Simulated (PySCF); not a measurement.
PySCF input file for Si(H)3(Me) (CH6Si), SMILES C[SiH3], HF/def2-TZVPD. Geometry: PBE0-D3(BJ)/def2-TZVP. The isomer is the one that the SMILES or the coordinates give; other isomers of the formula were not compared.

```python
import numpy as np
from pyscf import gto, scf, dft, lo
from pyscf.data import radii
from pyscf.prop.polarizability import rks as pol

mol = gto.M(
    atom='''
    Si   -0.00000000    0.00000000   -0.63155571
    C     0.00000000   -0.00000000    1.23903998
    H     1.20547928    0.69598379   -1.15751612
    H    -1.20547928    0.69598379   -1.15751612
    H     0.00000000   -1.39196757   -1.15751612
    H     0.88424054   -0.51051651    1.62669613
    H    -0.88424055   -0.51051652    1.62669613
    H    -0.00000000    1.02103304    1.62669613
    ''',
    basis='def2-TZVPD',
    charge=0,
    spin=0,
    symmetry=True,
    max_memory=1600,
    verbose=4,
)
mf = scf.RHF(mol).density_fit(auxbasis='def2-universal-jkfit')
mf.conv_tol = 1e-10
mf.max_cycle = 100
mf.kernel()
mf.analyze()

# [left out here: the lines that compute and print the populations, bond orders and multipoles]
```

It prints:

```
[...]
MO #31 (A' #22), energy= 0.28461610699744 occ= 0
MO #32 (A' #23), energy= 0.322213028757334 occ= 0
MO #33 (A" #10), energy= 0.327207192249521 occ= 0
MO #34 (A' #24), energy= 0.335020984651082 occ= 0
MO #35 (A" #11), energy= 0.335020984997025 occ= 0
MO #36 (A' #25), energy= 0.365583071531609 occ= 0
MO #37 (A' #26), energy= 0.372589608225829 occ= 0
MO #38 (A" #12), energy= 0.372589608292379 occ= 0
MO #39 (A' #27), energy= 0.381750329755824 occ= 0
MO #40 (A' #28), energy= 0.406356821498179 occ= 0
MO #41 (A" #13), energy= 0.406356821933066 occ= 0
MO #42 (A" #14), energy= 0.40833130636489 occ= 0
MO #43 (A' #29), energy= 0.435169789808891 occ= 0
MO #44 (A' #30), energy= 0.442913170417541 occ= 0
MO #45 (A" #15), energy= 0.442913170675689 occ= 0
MO #46 (A' #31), energy= 0.479709474704816 occ= 0
MO #47 (A' #32), energy= 0.487936352612315 occ= 0
MO #48 (A" #16), energy= 0.487936352573176 occ= 0
MO #49 (A' #33), energy= 0.496867312847565 occ= 0
MO #50 (A' #34), energy= 0.520900634580194 occ= 0
MO #51 (A" #17), energy= 0.520900634540263 occ= 0
MO #52 (A' #35), energy= 0.563335515322392 occ= 0
MO #53 (A' #36), energy= 0.581022915128233 occ= 0
MO #54 (A" #18), energy= 0.581022914727304 occ= 0
MO #55 (A' #37), energy= 0.59575603800691 occ= 0
MO #56 (A" #19), energy= 0.595756038339299 occ= 0
MO #57 (A" #20), energy= 0.640039176472509 occ= 0
MO #58 (A' #38), energy= 0.640039176908839 occ= 0
MO #59 (A' #39), energy= 0.688919499560164 occ= 0
MO #60 (A' #40), energy= 0.740962475550358 occ= 0
MO #61 (A" #21), energy= 0.740962475868212 occ= 0
MO #62 (A' #41), energy= 0.758699481236547 occ= 0
MO #63 (A' #42), energy= 0.854124190812645 occ= 0
MO #64 (A' #43), energy= 0.874014571310381 occ= 0
MO #65 (A' #44), energy= 0.882384267738209 occ= 0
MO #66 (A" #22), energy= 0.882384269525219 occ= 0
MO #67 (A" #23), energy= 0.923299314864424 occ= 0
MO #68 (A' #45), energy= 0.92329931592289 occ= 0
MO #69 (A' #46), energy= 0.9415771478799 occ= 0
MO #70 (A' #47), energy= 1.06150949589009 occ= 0
MO #71 (A" #24), energy= 1.06150949574024 occ= 0
MO #72 (A' #48), energy= 1.21694750297771 occ= 0
MO #73 (A" #25), energy= 1.22379925828398 occ= 0
MO #74 (A' #49), energy= 1.26131772770603 occ= 0
MO #75 (A" #26), energy= 1.26131772757862 occ= 0
MO #76 (A' #50), energy= 1.38457879488409 occ= 0
MO #77 (A" #27), energy= 1.38457879482112 occ= 0
MO #78 (A' #51), energy= 1.43962638775415 occ= 0
MO #79 (A' #52), energy= 1.44481575439542 occ= 0
MO #80 (A" #28), energy= 1.44481575375298 occ= 0
MO #81 (A' #53), energy= 1.52243564040157 occ= 0
MO #82 (A" #29), energy= 1.52243564035956 occ= 0
MO #83 (A' #54), energy= 1.53690784570186 occ= 0
MO #84 (A' #55), energy= 1.62442476265396 occ= 0
MO #85 (A' #56), energy= 1.6746462042097 occ= 0
MO #86 (A" #30), energy= 1.67464620486452 occ= 0
MO #87 (A' #57), energy= 1.78724827910844 occ= 0
MO #88 (A" #31), energy= 1.78724827910712 occ= 0
MO #89 (A" #32), energy= 1.88413834355142 occ= 0
MO #90 (A' #58), energy= 1.96241431786619 occ= 0
MO #91 (A' #59), energy= 2.02648073675688 occ= 0
MO #92 (A" #33), energy= 2.03526148846169 occ= 0
MO #93 (A' #60), energy= 2.03526148995118 occ= 0
MO #94 (A" #34), energy= 2.19795876564574 occ= 0
MO #95 (A' #61), energy= 2.19795876654961 occ= 0
MO #96 (A' #62), energy= 2.24940337515943 occ= 0
MO #97 (A' #63), energy= 2.28016082381256 occ= 0
MO #98 (A" #35), energy= 2.29007813441797 occ= 0
MO #99 (A' #64), energy= 2.29007813636054 occ= 0
MO #100 (A" #36), energy= 2.31278716074229 occ= 0
MO #101 (A' #65), energy= 2.40853901840732 occ= 0
MO #102 (A" #37), energy= 2.40853901987349 occ= 0
MO #103 (A' #66), energy= 2.45543606985483 occ= 0
MO #104 (A' #67), energy= 2.72481902167453 occ= 0
MO #105 (A" #38), energy= 2.78398576423434 occ= 0
MO #106 (A' #68), energy= 2.78398576636445 occ= 0
MO #107 (A" #39), energy= 2.79558723539478 occ= 0
MO #108 (A' #69), energy= 2.79558723697092 occ= 0
MO #109 (A' #70), energy= 2.85267092994979 occ= 0
MO #110 (A" #40), energy= 2.85267092971483 occ= 0
MO #111 (A' #71), energy= 2.87499550690239 occ= 0
MO #112 (A' #72), energy= 2.98755449900334 occ= 0
MO #113 (A" #41), energy= 2.98755450205271 occ= 0
MO #114 (A' #73), energy= 3.16939514263812 occ= 0
MO #115 (A' #74), energy= 3.25807114141326 occ= 0
MO #116 (A" #42), energy= 3.32852376765336 occ= 0
MO #117 (A' #75), energy= 3.32852376976367 occ= 0
MO #118 (A' #76), energy= 3.54798509814614 occ= 0
MO #119 (A" #43), energy= 3.54798509757878 occ= 0
MO #120 (A" #44), energy= 3.67969310637412 occ= 0
MO #121 (A' #77), energy= 3.68120625690462 occ= 0
MO #122 (A' #78), energy= 3.69615284646849 occ= 0
MO #123 (A" #45), energy= 3.69615285079707 occ= 0
MO #124 (A' #79), energy= 3.9821095333098 occ= 0
MO #125 (A' #80), energy= 3.98512120683668 occ= 0
MO #126 (A" #46), energy= 3.9851212075993 occ= 0
MO #127 (A' #81), energy= 4.71669658899691 occ= 0
MO #128 (A" #47), energy= 4.71669659782491 occ= 0
MO #129 (A' #82), energy= 4.87809374482392 occ= 0
MO #130 (A" #48), energy= 6.91990140918501 occ= 0
MO #131 (A' #83), energy= 6.91990141170988 occ= 0
MO #132 (A' #84), energy= 7.14183866713711 occ= 0
MO #133 (A' #85), energy= 11.7874964828159 occ= 0
MO #134 (A' #86), energy= 23.4173602960444 occ= 0
 ** Mulliken pop on meta-lowdin orthogonal AOs  **
 ** Mulliken pop  **
pop of  0 Si 1s           2.00000
pop of  0 Si 2s           1.99991
pop of  0 Si 3s           1.00925
pop of  0 Si 4s           0.00287
pop of  0 Si 5s           0.00010
pop of  0 Si 6s           0.00013
pop of  0 Si 2px          1.99999
pop of  0 Si 2py          1.99999
pop of  0 Si 2pz          1.99999
pop of  0 Si 3px          0.77992
pop of  0 Si 3py          0.77992
pop of  0 Si 3pz          0.67518
pop of  0 Si 4px          0.00627
pop of  0 Si 4py          0.00627
pop of  0 Si 4pz          0.00626
pop of  0 Si 5px          0.00030
pop of  0 Si 5py          0.00030
pop of  0 Si 5pz          0.00098
pop of  0 Si 6px          0.00000
pop of  0 Si 6py          0.00000
pop of  0 Si 6pz          0.00001
pop of  0 Si 3dxy         0.00843
pop of  0 Si 3dyz         0.00424
pop of  0 Si 3dz^2        0.01088
pop of  0 Si 3dxz         0.00424
pop of  0 Si 3dx2-y2      0.00843
pop of  0 Si 4dxy         0.00144
pop of  0 Si 4dyz         0.00184
pop of  0 Si 4dz^2        0.00127
pop of  0 Si 4dxz         0.00184
pop of  0 Si 4dx2-y2      0.00144
pop of  0 Si 5dxy         0.00026
pop of  0 Si 5dyz         0.00019
pop of  0 Si 5dz^2        0.00098
pop of  0 Si 5dxz         0.00019
pop of  0 Si 5dx2-y2      0.00026
pop of  0 Si 4f-3         0.00090
pop of  0 Si 4f-2         0.00016
pop of  0 Si 4f-1         0.00007
pop of  0 Si 4f+0         0.00119
pop of  0 Si 4f+1         0.00007
pop of  0 Si 4f+2         0.00016
pop of  0 Si 4f+3         0.00000
pop of  1 C 1s            1.99999
pop of  1 C 2s            1.07225
pop of  1 C 3s            0.00151
pop of  1 C 4s            0.00338
pop of  1 C 5s            0.00008
pop of  1 C 6s            0.00038
pop of  1 C 2px           1.11737
pop of  1 C 2py           1.11737
pop of  1 C 2pz           1.23513
pop of  1 C 3px           0.00123
pop of  1 C 3py           0.00123
pop of  1 C 3pz           0.00113
pop of  1 C 4px           0.00032
pop of  1 C 4py           0.00032
pop of  1 C 4pz           0.00149
pop of  1 C 3dxy          0.00174
pop of  1 C 3dyz          0.00027
pop of  1 C 3dz^2         0.00310
pop of  1 C 3dxz          0.00027
pop of  1 C 3dx2-y2       0.00174
pop of  1 C 4dxy          0.00027
pop of  1 C 4dyz          0.00077
pop of  1 C 4dz^2         0.00018
pop of  1 C 4dxz          0.00077
pop of  1 C 4dx2-y2       0.00027
pop of  1 C 5dxy          0.00016
pop of  1 C 5dyz          0.00007
pop of  1 C 5dz^2         0.00029
pop of  1 C 5dxz          0.00007
pop of  1 C 5dx2-y2       0.00016
pop of  1 C 4f-3          0.00114
pop of  1 C 4f-2          0.00004
pop of  1 C 4f-1          0.00003
pop of  1 C 4f+0          0.00133
pop of  1 C 4f+1          0.00003
pop of  1 C 4f+2          0.00004
pop of  1 C 4f+3          0.00000
pop of  2 H 1s            1.13813
pop of  2 H 2s            0.00244
pop of  2 H 3s            0.00091
pop of  2 H 2px           0.00301
pop of  2 H 2py           0.00138
pop of  2 H 2pz           0.00106
pop of  2 H 3px           0.00081
pop of  2 H 3py           0.00078
pop of  2 H 3pz           0.00080
pop of  3 H 1s            1.13813
pop of  3 H 2s            0.00244
pop of  3 H 3s            0.00091
pop of  3 H 2px           0.00301
pop of  3 H 2py           0.00138
pop of  3 H 2pz           0.00106
pop of  3 H 3px           0.00081
pop of  3 H 3py           0.00078
pop of  3 H 3pz           0.00080
pop of  4 H 1s            1.13813
pop of  4 H 2s            0.00244
pop of  4 H 3s            0.00091
pop of  4 H 2px           0.00057
pop of  4 H 2py           0.00382
pop of  4 H 2pz           0.00106
pop of  4 H 3px           0.00076
pop of  4 H 3py           0.00083
pop of  4 H 3pz           0.00080
pop of  5 H 1s            0.88195
pop of  5 H 2s            0.00342
pop of  5 H 3s            0.00167
pop of  5 H 2px           0.00085
pop of  5 H 2py           0.00036
pop of  5 H 2pz           0.00051
pop of  5 H 3px           0.00036
pop of  5 H 3py           0.00042
pop of  5 H 3pz           0.00045
pop of  6 H 1s            0.88195
pop of  6 H 2s            0.00342
pop of  6 H 3s            0.00167
pop of  6 H 2px           0.00085
pop of  6 H 2py           0.00036
pop of  6 H 2pz           0.00051
pop of  6 H 3px           0.00036
pop of  6 H 3py           0.00042
pop of  6 H 3pz           0.00045
pop of  7 H 1s            0.88195
pop of  7 H 2s            0.00342
pop of  7 H 3s            0.00167
pop of  7 H 2px           0.00012
pop of  7 H 2py           0.00109
pop of  7 H 2pz           0.00051
pop of  7 H 3px           0.00045
pop of  7 H 3py           0.00033
pop of  7 H 3pz           0.00045
 [note: PySCF takes these on meta-Lowdin orbitals]
 ** Mulliken atomic charges  **
charge of    0Si =      0.68386
charge of    1C =     -0.56593
charge of    2H =     -0.14932
charge of    3H =     -0.14932
charge of    4H =     -0.14932
charge of    5H =      0.11001
charge of    6H =      0.11001
charge of    7H =      0.11001
Dipole moment(X, Y, Z, Debye): -0.00000, -0.00000,  0.75429
Mulliken charges [ 0.1889 -0.5323 -0.0431 -0.0431 -0.0431  0.1575  0.1575  0.1575] spin [0. 0. 0. 0. 0. 0. 0. 0.]
lowdin charges [ 0.5841 -0.3253 -0.098  -0.098  -0.098   0.0117  0.0117  0.0117] spin [0. 0. 0. 0. 0. 0. 0. 0.]
meta_lowdin charges [ 0.6839 -0.5659 -0.1493 -0.1493 -0.1493  0.11    0.11    0.11  ] spin [0. 0. 0. 0. 0. 0. 0. 0.]
IAO charges [ 0.8361 -0.7059 -0.1825 -0.1825 -0.1825  0.1391  0.1391  0.1391] spin [0. 0. 0. 0. 0. 0. 0. 0.]
bond order Si1-C2: Mayer 0.957, Wiberg (Lowdin) 1.206
bond order Si1-H3: Mayer 0.971, Wiberg (Lowdin) 0.913
bond order C2-H3: Mayer 0.007, Wiberg (Lowdin) 0.146
bond order Si1-H4: Mayer 0.971, Wiberg (Lowdin) 0.913
bond order C2-H4: Mayer 0.007, Wiberg (Lowdin) 0.146
bond order H3-H4: Mayer -0.007, Wiberg (Lowdin) 0.110
bond order Si1-H5: Mayer 0.971, Wiberg (Lowdin) 0.913
bond order C2-H5: Mayer 0.007, Wiberg (Lowdin) 0.146
bond order H3-H5: Mayer -0.007, Wiberg (Lowdin) 0.110
bond order H4-H5: Mayer -0.007, Wiberg (Lowdin) 0.110
bond order Si1-H6: Mayer 0.027, Wiberg (Lowdin) 0.157
bond order C2-H6: Mayer 0.986, Wiberg (Lowdin) 0.962
bond order Si1-H7: Mayer 0.027, Wiberg (Lowdin) 0.157
bond order C2-H7: Mayer 0.986, Wiberg (Lowdin) 0.962
bond order H6-H7: Mayer 0.016, Wiberg (Lowdin) 0.128
bond order Si1-H8: Mayer 0.027, Wiberg (Lowdin) 0.157
bond order C2-H8: Mayer 0.986, Wiberg (Lowdin) 0.962
bond order H6-H8: Mayer 0.016, Wiberg (Lowdin) 0.128
bond order H7-H8: Mayer 0.016, Wiberg (Lowdin) 0.128
dipole / D [-0.     -0.      0.7543] traceless quadrupole (Buckingham) / D A [[ 0.2066  0.     -0.    ]
 [ 0.      0.2066  0.    ]
 [-0.      0.     -0.4132]]
ESP charges [ 0.5964 -0.5418 -0.1548 -0.1548 -0.1544  0.1364  0.1364  0.1367]
Isotropic polarizability 40.4308803515
Polarizability anisotropy 5.50304124095
```

The run converged.

Cost: very roughly 4 core-seconds.
